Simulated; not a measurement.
A run for the program: R-CCSD(T)/aug-cc-pVTZ on C2H2 (SMILES C#C).

Input:
```yaml
crystal:
  periodic: [false, false, false]
  atoms:
    - {symbol: C, position_ang: [-0.62497914, -0.19020078, -0.08033622]}
    - {symbol: C, position_ang: [0.52170081, 0.15034044, -0.12776800]}
    - {symbol: H, position_ang: [-1.64276697, -0.49245405, -0.03192352]}
    - {symbol: H, position_ang: [1.53995539, 0.45277631, -0.16360268]}
basis:
  gaussian:
    orbitals: aug-cc-pVTZ
magnetization: {spin_polarized: false}
correlation: {method: ccsd_t, electrons: outside_noble_gas}
scf: {lower_state_search: off}
```

The head of its log:

```
WARN dft: RAYON_NUM_THREADS=1 ignored (pool sized by the plan → 1); use --threads N
Functional definition: HF
these checks for a lower state are left out or cut short: stability, starts, cluster_reference, orbital_swaps, neighbouring_geometries, increment
integrals: 0.28 GiB planned
800 factors; integrals over basis functions are off by at most 6.9e-4 eV
mean field: 0.22 GiB planned
mean field evaluation 1: about -2089.5648 eV, gradient 2.5e1 eV
mean field evaluation 2: about -2089.5661 eV, gradient 2.5e1 eV
mean field evaluation 4: about -2091.2007 eV, gradient 1.8e0 eV
mean field evaluation 8: about -2091.2121 eV, gradient 4.9e-5 eV
mean field -2091.21212384 eV, -76.8506280766 hartree, gradient 1.4e-6 eV, S^2 0.000000; 0 other end points of the search recorded, 0 dependent functions left out
2 core orbitals not correlated
reference -2091.21212384 eV, -76.8506280766 hartree; 5, 5 occupied and 131, 131 virtual orbitals, 800 factors
```

**Question.** Predict the final total energy.

**Answer.** -77.1919 hartree (reference determinant -76.8506, T1 diagnostic 0.013).
